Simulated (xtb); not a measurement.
Input for xtb:
```
$ xtb mol.xyz --gfn 2 --chrg -1 --uhf 0 --json

# file mol.xyz
5

O     -0.26239492     1.20792016    -0.01400583
C     -0.41467571     0.01679901     0.00061495
N      0.43485650    -0.99377497     0.01109142
H      0.09501155    -1.93993374     0.02313653
H      1.44820656    -0.86779678     0.00758046
```

Q: What is the computed HOMO-LUMO gap (xtb with GFN2-xTB)?

A: 2.89 eV

Q: Give the partial charges in atom order at the level GFN2-xTB.

A: O1 -0.66, C2 -0.09, N3 -0.32, H4 0.06, H5 0.01

Q: What is the computed total energy (GFN2-xTB)?

A: -10.193211 Ha
